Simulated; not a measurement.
Input file:

```yaml
crystal:
  periodic: [false, false, false]
  atoms:
    - {symbol: B, position_ang: [0.000000, -0.774798, 2.297978]}
    - {symbol: Si, position_ang: [0.000000, 0.426352, 0.690864]}
    - {symbol: Cl, position_ang: [0.000000, -0.155923, -1.269218]}
    - {symbol: H, position_ang: [0.000000, 1.914765, 0.744971]}
basis:
  gaussian: {orbitals: 6-31G}
magnetization: {spin_polarized: false, initial_magnetization: 1}
correlation: {method: sc_nevpt2, electrons: outside_noble_gas}
output: {forces: true}
```

```sh
$ dft run in.yaml --threads 1 --pin off --events-out ev --progress --plain --max-ram 2393MiB
```

(1) What does the program do with this input?

Answers

(1) Refused. The input was made wrong on purpose (method needs an active space), so the run isn't a sound calculation of what was asked.
```
Error: this correlation method needs an active space: name one as the reference
```

Cost: the CCSD(T)/6-31G run behind this (4 atoms in its input) lasted 0.03 s of wall time on one thread of Intel Xeon Platinum 8259CL. The host was shared, so the time is rough. The program was a development build.
